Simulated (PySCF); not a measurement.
Species: 2-methylfuran, C5H6O.
Z-matrix (Å and degrees, GFN2-xTB geometry), rows numbered from 1:
```
C 
C   1  1.4873
C   2  1.3630  1  131.71
C   3  1.4182  2  106.38  1   179.99
C   4  1.3577  3  105.83  2     0.04
O   5  1.3457  4  110.62  3    -0.03
H   1  1.0894  2  110.49  3  -120.37
H   1  1.0894  2  110.41  3   120.34
H   1  1.0857  2  109.71  3    -0.01
H   3  1.0710  2  126.82  1    -0.07
H   4  1.0708  3  127.04  2  -179.90
H   5  1.0716  4  132.19  3   179.91
```

The closed-shell ground state was solved at several levels (PySCF, density fitting, gas phase, non-relativistic).

| level | basis functions | HOMO (eV) | LUMO (eV) | gap (eV) | dipole (D) |
| --- | --- | --- | --- | --- | --- |
| PBE0/def2-SVPD | 171 | -6.32 | 0.39 | 6.71 | 0.65 |
| PBE0/pcSseg-1 | 132 | -6.31 | 0.50 | 6.81 | 0.60 |

Estimate the row for B3LYP/pcJ-1, a basis of 222 functions; the other rows only guide the guess.

HOMO -6.09 eV, LUMO 0.28 eV, gap 6.37 eV, dipole 0.60 D.

Over all these levels, which gives the widest orbital gap and which the narrowest?

PBE0/pcSseg-1 (global hybrid, 25 % exact exchange) has the widest, 6.81 eV, and B3LYP/pcJ-1 (global hybrid, 20 % exact exchange) the narrowest, 6.37 eV. Functional and basis both differ between the two, so the spread mixes both effects.

How far do the dipole and the HOMO energy spread over the levels?

The dipole runs from 0.60 to 0.65 D (mean 0.61 D) and the HOMO from -6.32 to -6.09 eV.

Wall time of the runs with 12 atoms in the input: PBE0/pcSseg-1 NMR shielding, 10 s; TDDFT PBE0/def2-SVPD, 17 s; B3LYP/pcJ-1 indirect spin-spin coupling, 22 s. They ran on one thread (processor not recorded). The times give a sense of scale, and aren't a controlled comparison.
